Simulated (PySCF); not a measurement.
Isomers of C5H10O, one GFN2-xTB conformer each. Single-point energies are computed at PBE0/pcSseg-1 (PySCF, gas phase, no added dispersion term), electronic only.

**Question.** Rank them by PBE0/pcSseg-1 energy, lowest first (kcal/mol).
A. `[CH3:1][O:2][C@@H:3]1[CH2:4][C@@H:5]1[CH3:6]` with C1–O2–C3–C4 -82°
B. `[CH2:1]=[CH:2][O:3][CH:4]([CH3:5])[CH3:6]` with C1–C2–O3–C4 0°, C2–O3–C4–C5 -158°
C. `[CH2:1]1[CH2:2][CH2:3][O:4][CH2:5][CH2:6]1` with C6–C1–C2–C3 54°, C1–C2–C3–O4 -57°, C2–C3–O4–C5 60°, C3–O4–C5–C6 -60° (tetrahydropyran)

**Answer.** C (0.0), B (16.2), A (26.6).

As drawn, the highest has a three-membered ring, which the lowest lacks. GFN2-xTB itself gives, in the same order: 0.0, 23.4, 25.9. Both levels put the same isomer lowest; measured from each level's own lowest isomer, the values differ by up to 7.2 kcal/mol (C=COC(C)C: 23.4 against 16.2).

**Question.** Which frontier levels, dipoles and rotational constants go with these structures?

**Answer.** 
| SMILES | HOMO (eV, PBE0/pcSseg-1) | LUMO (eV) | dipole (D) | A, B, C (MHz) |
| --- | --- | --- | --- | --- |
| C1CCOCC1 | -7.13 | 1.56 | 1.47 | 4744, 4515, 2631 |
| C=COC(C)C | -6.62 | 1.00 | 1.05 | 6378, 2418, 2023 |
| CO[C@@H]1C[C@@H]1C | -7.06 | 1.59 | 1.16 | 6819, 2488, 2117 |

Run times: 3 timed runs behind this (PBE0/pcSseg-1 NMR shielding; inputs of 16 atoms) needed 13 to 19 s of wall time each, on one thread (processor not recorded).
